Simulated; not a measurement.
**Molecular dynamics of CH₂NaO**

input.yaml

```yaml
crystal:
  periodic: [false, false, false]
  atoms:
    - { symbol: O, position_ang: [-0.143312, -0.210858, 0.691216] }
    - { symbol: C, position_ang: [0.162781, 0.149727, -0.698291] }
    - { symbol: Na, position_ang: [-0.850395, 1.86892, 0.248042] }
    - { symbol: H, position_ang: [0.155494, -1.094983, 0.921926] }
    - { symbol: H, position_ang: [0.675431, -0.712806, -1.162894] }
magnetization:
  spin_polarized: true
  initial_magnetization: 1
basis:
  gaussian: { orbitals: def2-SVPD }
hamiltonian:
  xc: r2scanh
md:
  timestep: 1.0
  n_steps: 150
  ensemble: nvt_langevin
  temperature: 500.0
  initial_velocities: maxwell_boltzmann
  seed: 10005
  friction: 0.5
```

Run as:

```bash
$ dft run input.yaml --threads 2 --pin off --max-ram 3072MiB --backend cpu --events-out ev --progress --plain --runs-dir out
```

It starts from a relaxed structure.

Output, in part (one step line in 3, the closing report, with atoms numbered from 0):

```
md step     0: t =     0.00 fs  T =   400.0 K  F+E_penalty+E_count = -7523.56095621 eV  E_kin = 0.258520 eV  (44 SCF iters)
md step     3: t =     3.00 fs  T =   675.5 K  F+E_penalty+E_count = -7523.54666568 eV  E_kin = 0.436594 eV  (35 SCF iters)
md step     6: t =     6.00 fs  T =   218.9 K  F+E_penalty+E_count = -7523.45376713 eV  E_kin = 0.141462 eV  (36 SCF iters)
md step     9: t =     9.00 fs  T =   310.5 K  F+E_penalty+E_count = -7523.39431639 eV  E_kin = 0.200668 eV  (35 SCF iters)
md step    12: t =    12.00 fs  T =   566.8 K  F+E_penalty+E_count = -7523.47956270 eV  E_kin = 0.366351 eV  (35 SCF iters)
md step    15: t =    15.00 fs  T =   553.4 K  F+E_penalty+E_count = -7523.45351147 eV  E_kin = 0.357657 eV  (35 SCF iters)
md step    18: t =    18.00 fs  T =   296.5 K  F+E_penalty+E_count = -7523.45559636 eV  E_kin = 0.191611 eV  (36 SCF iters)
md step    21: t =    21.00 fs  T =   910.8 K  F+E_penalty+E_count = -7523.47716646 eV  E_kin = 0.588682 eV  (35 SCF iters)
md step    24: t =    24.00 fs  T =   762.5 K  F+E_penalty+E_count = -7523.42346449 eV  E_kin = 0.492792 eV  (31 SCF iters)
md step    27: t =    27.00 fs  T =   388.9 K  F+E_penalty+E_count = -7523.47017845 eV  E_kin = 0.251352 eV  (33 SCF iters)
md step    30: t =    30.00 fs  T =   398.9 K  F+E_penalty+E_count = -7523.43986644 eV  E_kin = 0.257806 eV  (34 SCF iters)
md step    33: t =    33.00 fs  T =   407.8 K  F+E_penalty+E_count = -7523.45997322 eV  E_kin = 0.263554 eV  (36 SCF iters)
md step    36: t =    36.00 fs  T =   989.1 K  F+E_penalty+E_count = -7523.45045312 eV  E_kin = 0.639282 eV  (34 SCF iters)
md step    39: t =    39.00 fs  T =   542.3 K  F+E_penalty+E_count = -7523.32643079 eV  E_kin = 0.350469 eV  (36 SCF iters)
md step    42: t =    42.00 fs  T =   514.5 K  F+E_penalty+E_count = -7523.36488409 eV  E_kin = 0.332492 eV  (33 SCF iters)
md step    45: t =    45.00 fs  T =   411.7 K  F+E_penalty+E_count = -7523.21581931 eV  E_kin = 0.266093 eV  (36 SCF iters)
md step    48: t =    48.00 fs  T =   430.4 K  F+E_penalty+E_count = -7523.26550129 eV  E_kin = 0.278150 eV  (35 SCF iters)
md step    51: t =    51.00 fs  T =   465.0 K  F+E_penalty+E_count = -7523.37195433 eV  E_kin = 0.300506 eV  (36 SCF iters)
md step    54: t =    54.00 fs  T =   436.2 K  F+E_penalty+E_count = -7523.37634998 eV  E_kin = 0.281928 eV  (36 SCF iters)
md step    57: t =    57.00 fs  T =   178.8 K  F+E_penalty+E_count = -7523.39320879 eV  E_kin = 0.115585 eV  (35 SCF iters)
md step    60: t =    60.00 fs  T =   473.5 K  F+E_penalty+E_count = -7523.40203234 eV  E_kin = 0.305994 eV  (35 SCF iters)
md step    63: t =    63.00 fs  T =   340.6 K  F+E_penalty+E_count = -7523.34068088 eV  E_kin = 0.220112 eV  (36 SCF iters)
md step    66: t =    66.00 fs  T =   263.6 K  F+E_penalty+E_count = -7523.41601855 eV  E_kin = 0.170370 eV  (35 SCF iters)
md step    69: t =    69.00 fs  T =   559.1 K  F+E_penalty+E_count = -7523.48587318 eV  E_kin = 0.361324 eV  (36 SCF iters)
md step    72: t =    72.00 fs  T =   499.1 K  F+E_penalty+E_count = -7523.42678611 eV  E_kin = 0.322566 eV  (36 SCF iters)
md step    75: t =    75.00 fs  T =   325.0 K  F+E_penalty+E_count = -7523.42041926 eV  E_kin = 0.210074 eV  (35 SCF iters)
md step    78: t =    78.00 fs  T =   428.1 K  F+E_penalty+E_count = -7523.42768820 eV  E_kin = 0.276651 eV  (35 SCF iters)
md step    81: t =    81.00 fs  T =   463.1 K  F+E_penalty+E_count = -7523.36350268 eV  E_kin = 0.299315 eV  (34 SCF iters)
md step    84: t =    84.00 fs  T =   783.7 K  F+E_penalty+E_count = -7523.39773119 eV  E_kin = 0.506473 eV  (35 SCF iters)
md step    87: t =    87.00 fs  T =   428.3 K  F+E_penalty+E_count = -7523.38937327 eV  E_kin = 0.276779 eV  (33 SCF iters)
md step    90: t =    90.00 fs  T =   366.5 K  F+E_penalty+E_count = -7523.44476819 eV  E_kin = 0.236853 eV  (35 SCF iters)
md step    93: t =    93.00 fs  T =   870.5 K  F+E_penalty+E_count = -7523.44556801 eV  E_kin = 0.562584 eV  (36 SCF iters)
md step    96: t =    96.00 fs  T =   254.7 K  F+E_penalty+E_count = -7523.34206148 eV  E_kin = 0.164590 eV  (36 SCF iters)
md step    99: t =    99.00 fs  T =   558.4 K  F+E_penalty+E_count = -7523.40494911 eV  E_kin = 0.360924 eV  (36 SCF iters)
md step   102: t =   102.00 fs  T =   763.8 K  F+E_penalty+E_count = -7523.44075880 eV  E_kin = 0.493650 eV  (35 SCF iters)
md step   105: t =   105.00 fs  T =   380.5 K  F+E_penalty+E_count = -7523.44599334 eV  E_kin = 0.245909 eV  (35 SCF iters)
md step   108: t =   108.00 fs  T =   582.7 K  F+E_penalty+E_count = -7523.46772946 eV  E_kin = 0.376623 eV  (34 SCF iters)
md step   111: t =   111.00 fs  T =   620.3 K  F+E_penalty+E_count = -7523.47226804 eV  E_kin = 0.400874 eV  (35 SCF iters)
md step   114: t =   114.00 fs  T =   546.9 K  F+E_penalty+E_count = -7523.49630812 eV  E_kin = 0.353482 eV  (36 SCF iters)
md step   117: t =   117.00 fs  T =   338.5 K  F+E_penalty+E_count = -7523.47401700 eV  E_kin = 0.218788 eV  (31 SCF iters)
md step   120: t =   120.00 fs  T =   781.0 K  F+E_penalty+E_count = -7523.47802147 eV  E_kin = 0.504763 eV  (35 SCF iters)
md step   123: t =   123.00 fs  T =   335.9 K  F+E_penalty+E_count = -7523.49636004 eV  E_kin = 0.217071 eV  (34 SCF iters)
md step   126: t =   126.00 fs  T =   284.4 K  F+E_penalty+E_count = -7523.35114919 eV  E_kin = 0.183814 eV  (36 SCF iters)
md step   129: t =   129.00 fs  T =   597.5 K  F+E_penalty+E_count = -7523.45051704 eV  E_kin = 0.386139 eV  (35 SCF iters)
md step   132: t =   132.00 fs  T =   654.7 K  F+E_penalty+E_count = -7523.46687189 eV  E_kin = 0.423147 eV  (34 SCF iters)
md step   135: t =   135.00 fs  T =  1065.8 K  F+E_penalty+E_count = -7523.39370235 eV  E_kin = 0.688830 eV  (44 SCF iters)
md step   138: t =   138.00 fs  T =   592.4 K  F+E_penalty+E_count = -7523.52917465 eV  E_kin = 0.382849 eV  (35 SCF iters)
md step   141: t =   141.00 fs  T =   246.4 K  F+E_penalty+E_count = -7523.51355684 eV  E_kin = 0.159253 eV  (36 SCF iters)
md step   144: t =   144.00 fs  T =   439.7 K  F+E_penalty+E_count = -7523.46475305 eV  E_kin = 0.284148 eV  (37 SCF iters)
md step   147: t =   147.00 fs  T =   368.2 K  F+E_penalty+E_count = -7523.46546217 eV  E_kin = 0.237936 eV  (36 SCF iters)
md step   150: t =   150.00 fs  T =   334.5 K  F+E_penalty+E_count = -7523.46868453 eV  E_kin = 0.216162 eV  (43 SCF iters)
Total energy: -7523.46872416 eV, -276.4823760228 hartree
Atom 0 at    -0.074646    -0.178399     0.528424 Å, force    -0.723755     0.237014     1.426444 eV/Å
Atom 1 at     0.336501     0.243961    -0.784312 Å, force     0.806878    -1.265860    -0.465174 eV/Å
Atom 2 at    -0.863637     1.850242     0.025940 Å, force    -0.174011     0.226645     0.123657 eV/Å
Atom 3 at     0.305889    -0.978579     0.922102 Å, force     0.053624     0.263713    -0.563189 eV/Å
Atom 4 at     0.902683    -0.648612    -1.145352 Å, force     0.037265     0.538488    -0.521738 eV/Å
Dipole moment:    -0.639109     0.740254     0.666534 e Å
```

All steps were run. A run of 0.15 ps of so small a system gives no equilibrium averages. The friction is so strong that the motion is overdamped, so the time scale means little.

The same pairs are bonded in the first frame and the last. Pairs count as bonded within 1.25 times the sum of covalent radii (0.12 Å more for H–H).

Last frame:

```xyz
5
Properties=species:S:1:pos:R:3
O -0.075 -0.178 0.528
C 0.337 0.244 -0.784
Na -0.864 1.850 0.026
H 0.306 -0.979 0.922
H 0.903 -0.649 -1.145
```

The run took 14 min on 2 threads of Arm Neoverse N1, on a shared host, peak memory 0.26 GiB.
